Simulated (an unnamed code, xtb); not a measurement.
# Relative energy of two isomers of C3H4ClF

We compare I, `C/C(F)=C/Cl`, a singlet, with II, `C/C=C(/F)Cl`, a singlet. Both are isolated molecules in the gas phase, relaxed with BLYP-D3(BJ)/def2-SVP.

Runs give these differences E(II) − E(I): GFN2-xTB −5.48 kJ/mol; HF/STO-3G +0.09 kJ/mol (at GFN2-xTB geometries); r2SCAN-D4/def2-SVP +3.41 kJ/mol (at GFN2-xTB geometries).

Estimate E(II) − E(I) at the level CCSD(T)/def2-SVP + ΔMP2/def2-TZVPP.

Not settled: CCSD(T)/def2-SVP + ΔMP2/def2-TZVPP gives E(II) − E(I) = +7.85 kJ/mol, but this leans on the basis-set step: CCSD(T) alone gives +3.64 kJ/mol.

How the difference moves with the method:

```csv
level,geometry,E(II) − E(I) (kJ/mol),departure from the last row (kJ/mol),"job, with rough time for the two"
GFN2-xTB,GFN2-xTB,−5.48,−13.33,optimisation
HF/STO-3G,GFN2-xTB,+0.09,−7.76,"single point, 0.24 s"
r2SCAN-D4/def2-SVP,GFN2-xTB,+3.41,−4.44,"single point, 2.9 s"
BLYP-D3(BJ)/def2-SVP,BLYP-D3(BJ)/def2-SVP,+0.71,−7.14,"optimisation, 16 s"
HF/def2-SVP,BLYP-D3(BJ)/def2-SVP,+11.25,+3.40,part of the CCSD(T) run
MP2/def2-SVP,BLYP-D3(BJ)/def2-SVP,+2.54,−5.31,part of the CCSD(T) run
CCSD(T)/def2-SVP,BLYP-D3(BJ)/def2-SVP,+3.64,−4.21,single point
CCSD(T)/def2-SVP + ΔMP2/def2-TZVPP,BLYP-D3(BJ)/def2-SVP,+7.85,,"single point, 22 s"
```

As drawn, both hold the same kinds of bond in the same numbers.

GFN2-xTB puts the two in the other order. HF/STO-3G, BLYP-D3(BJ)/def2-SVP find them nearly level. The largest departure from CCSD(T)/def2-SVP + ΔMP2/def2-TZVPP is that of GFN2-xTB, 13.33 kJ/mol. The last row adds to CCSD(T) the change of the MP2 difference between the two basis sets, here +4.21 kJ/mol.

With harmonic frequencies from BLYP-D3(BJ)/def2-SVP (ideal gas, rigid rotor, one conformer each, 298.15 K, 1 atm): the zero-point term adds −0.45 kJ/mol; ΔH is +7.50 and ΔG +6.93 kJ/mol.

The correlated steps freeze 9 core orbitals. Codes used: unnamed code, xtb 6.7.1; the last row on 2 threads of Arm Neoverse V2 on a shared host.
